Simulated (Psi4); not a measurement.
# ClHMgS (SMILES [SH][Mg][Cl]) at wB97X-V/cc-pVTZ

Aim: the vertical ionisation energy of ClHMgS at wB97X-V/cc-pVTZ, from 2 runs. The job is set up through a Python script.

Program for the calculation: Psi4 1.11.

## 1. The system as given

The species is ClHMgS (4 atoms), typed as a singlet with charge 0. SMILES: `[SH][Mg][Cl]`. Geometry: relaxed at PBE0-D4/def2-TZVP.

Bond lengths: S1–Mg2 2.277 Å, Mg2–Cl3 2.177 Å, S1–H4 1.345 Å. Angles: S1–Mg2–Cl3 179.3°, Mg2–S1–H4 92.5°.

## 2. A single-point energy at wB97X-V/cc-pVTZ

clhmgs.xyz reads:

```xyz
4
ClHMgS
S     -0.319800     1.572300    -0.514300
Mg    -0.241400    -0.656200    -0.055400
Cl    -0.189400    -2.791200     0.368500
H      0.806300     1.814800     0.180700
```

calc.py reads:

```python
import psi4

psi4.set_memory(1600000000)
psi4.set_num_threads(1)
psi4.core.set_output_file('run.log', False)

with open('clhmgs.xyz') as f:
    atoms = ''.join(f.readlines()[2:])
geom = psi4.geometry('0 1\n' + atoms + 'symmetry c1')

options = {'basis': 'cc-pVTZ', 'puream': True, 'e_convergence': 1e-09, 'd_convergence': 1e-08, 'scf_type': 'pk', 'dft_radial_points': 99, 'dft_spherical_points': 590}
psi4.set_options(options)

e, wfn = psi4.energy("wb97x-v", return_wfn=True)
print('E =', round(e, 9))
```

On the command line:

```
$ python calc.py
```

run.log:

```text
=> Loading Basis Set <=

    Name: CC-PVTZ
    Role: ORBITAL
    Keyword: BASIS

         ---------------------------------------------------------
                                   SCF
                              RKS Reference
                        1 Threads,   1525 MiB Core
         ---------------------------------------------------------

  ==> Geometry <==

    Molecular point group: c1
    Full point group: C1

    Geometry (in Angstrom), charge = 0, multiplicity = 1:

[... 146 lines left out ...]
   @RKS iter   1: -1058.97088914176015   -5.87231e-01   3.89774e-03 ADIIS/DIIS
[... 3 lines left out ...]
   @RKS iter   5: -1059.07444050341633   -4.11737e-05   1.38729e-05 DIIS
[... 3 lines left out ...]
   @RKS iter   9: -1059.07444438865150   -1.24646e-09   7.38283e-08 DIIS
[... 28 lines left out ...]
    Final Occupation by Irrep:
[... 11 lines left out ...]
    Two-Electron Energy =                 596.4849493062079091
[... 3 lines left out ...]
    Total Energy =                      -1059.0744443888083879
[... 1 line left out ...]
Computation Completed

Properties will be evaluated at   0.000000,   0.000000,   0.000000 [a0]

Properties computed using the SCF density matrix

 Multipole Moments:

 ------------------------------------------------------------------------------------
     Multipole            Electronic (a.u.)      Nuclear  (a.u.)        Total (a.u.)
 ------------------------------------------------------------------------------------

 L = 1.  Multiply by 2.5417464519 to convert [e a0] to [Debye]
 Dipole X            :         -0.7104308            0.9322652            0.2218344
 Dipole Y            :         -4.0678642            4.3303694            0.2625052
 Dipole Z            :          0.2772935           -0.1790903            0.0982031
 Magnitude           :                                                    0.3574400

 ------------------------------------------------------------------------------------

	total time  =        155 seconds =       2.58 minutes
```

On the terminal:

```text
E = -1059.074444389
```

It took 2.6 min on 1 thread of Intel Xeon Platinum 8259CL at 2.50GHz (Skylake/Cascade Lake), shared host; peak memory 1.2 GiB.

## 3. The doublet cation, same level

clhmgs.py reads:

```python
import psi4

psi4.set_memory(1600000000)
psi4.set_num_threads(1)
psi4.core.set_output_file('clhmgs.out', False)

molecule = psi4.geometry("""
1 2
S     -0.60433441     2.97121639    -0.97188615
Mg    -0.45617989    -1.24003828    -0.10469083
Cl    -0.35791413    -5.27460356     0.69636408
H      1.52368617     3.42947497     0.34147351
units au
symmetry c1
no_reorient
no_com
""")

options = {'basis': 'cc-pVTZ', 'reference': 'uks', 'puream': True, 'e_convergence': 1e-09, 'd_convergence': 1e-08, 'scf_type': 'pk', 'dft_radial_points': 99, 'dft_spherical_points': 590, 'maxiter': 200}
psi4.set_options(options)

E, wfn = psi4.energy("wb97x-v", return_wfn=True)
print('E =', round(E, 9))
for k, v in sorted(psi4.core.scalar_variables().items()):
    print(f'{k:45s} {v:18.10f}')
```

On the command line:

```
$ python clhmgs.py
```

clhmgs.out:

```text
=> Loading Basis Set <=

    Name: CC-PVTZ
    Role: ORBITAL
    Keyword: BASIS

         ---------------------------------------------------------
                                   SCF
                              UKS Reference
                        1 Threads,   1525 MiB Core
         ---------------------------------------------------------

  ==> Geometry <==

    Molecular point group: c1
    Full point group: C1

    Geometry (in Bohr), charge = 1, multiplicity = 2:

[... 145 lines left out ...]
   @UKS iter SAD: -1058.38365765432809   -1.05838e+03   0.00000e+00
[... 3 lines left out ...]
   @UKS iter   4: -1058.71077637583903   -4.67513e-04   6.43067e-05 DIIS
[... 3 lines left out ...]
   @UKS iter   8: -1058.71091211694693   -3.13698e-06   1.49561e-06 DIIS
[... 3 lines left out ...]
   @UKS iter  12: -1058.71091243768365   -3.20597e-11   1.08602e-08 DIIS
[... 11 lines left out ...]
   @S^2 Expected:                7.500000000E-01
[... 43 lines left out ...]
    Final Occupation by Irrep:
[... 12 lines left out ...]
    Two-Electron Energy =                 586.0304807524871649
[... 3 lines left out ...]
    Total Energy =                      -1058.7109124376877389
[... 1 line left out ...]
  UHF NO Occupations:
  HONO-2 :   21  A 1.9998072
  HONO-1 :   22  A 1.9985879
  HONO-0 :   23  A 1.0000000
  LUNO+0 :   24  A 0.0014121
  LUNO+1 :   25  A 0.0001928
  LUNO+2 :   26  A 0.0001539
  LUNO+3 :   27  A 0.0000167

Computation Completed

Properties will be evaluated at   0.000000,   0.000000,   0.000000 [a0]

Properties computed using the SCF density matrix

 Multipole Moments:

 ------------------------------------------------------------------------------------
     Multipole            Electronic (a.u.)      Nuclear  (a.u.)        Total (a.u.)
 ------------------------------------------------------------------------------------

 L = 1.  Multiply by 2.5417464519 to convert [e a0] to [Debye]
 Dipole X            :         19.5264776          -19.7043633           -0.1778857
 Dipole Y            :         55.7538703          -53.5797827            2.1740876
 Dipole Z            :          4.0811514           -4.6268055           -0.5456541
 Magnitude           :                                                    2.2485637

 ------------------------------------------------------------------------------------

	total time  =        187 seconds =       3.12 minutes
```

The script printed:

```text
E = -1058.710912438
CURRENT ENERGY                                  -1058.7109124377
CURRENT REFERENCE ENERGY                        -1058.7109124377
DD SOLVATION ENERGY                                 0.0000000000
DFT FUNCTIONAL TOTAL ENERGY                     -1058.7109124377
DFT TOTAL ENERGY                                -1058.7109124377
DFT VV10 ENERGY                                     0.1909042518
DFT XC ENERGY                                     -53.0945136588
GRID ELECTRONS ALPHA                               22.9999997279
GRID ELECTRONS BETA                                21.9999997760
GRID ELECTRONS TOTAL                               44.9999995039
NUCLEAR REPULSION ENERGY                          137.0848318359
ONE-ELECTRON ENERGY                             -1728.9226156191
PCM POLARIZATION ENERGY                             0.0000000000
PE ENERGY                                           0.0000000000
SCF ITERATION ENERGY                            -1058.7109124377
SCF ITERATIONS                                     13.0000000000
SCF TOTAL ENERGY                                -1058.7109124377
TWO-ELECTRON ENERGY                               586.0304807525
XC GRID RADIAL POINTS                              99.0000000000
XC GRID SPHERICAL POINTS                          590.0000000000
XC GRID TOTAL POINTS                           224622.0000000000
```

Wall time 3.1 min (1 thread of Intel Xeon Platinum 8259CL at 2.50GHz (Skylake/Cascade Lake), shared host); peak memory 1.2 GiB.

## 4. Results

At wB97X-V/cc-pVTZ:

| quantity | value |
| --- | --- |
| singlet ClHMgS: total energy | -1059.07444 Eh |
| singlet ClHMgS: dipole moment | 0.91 D |
| singlet ClHMgS: HOMO energy | -9.78 eV |
| singlet ClHMgS: LUMO energy | 0.09 eV |
| singlet ClHMgS: HOMO–LUMO gap | 9.87 eV |
| doublet cation: total energy | -1058.71091 Eh |
| doublet cation: HOMO energy (highest over α and β) | -15.12 eV |
| doublet cation: LUMO energy (lowest over α and β) | -10.08 eV |
| doublet cation: ⟨S²⟩ | 0.754 |
| vertical ionisation energy (to the doublet cation) | 9.892 eV |

**Reading.** Removing an electron at fixed nuclei costs 9.89 eV (954 kJ/mol). −ε(HOMO) before ionisation, 9.78 eV, is 0.11 eV below this ionisation energy.
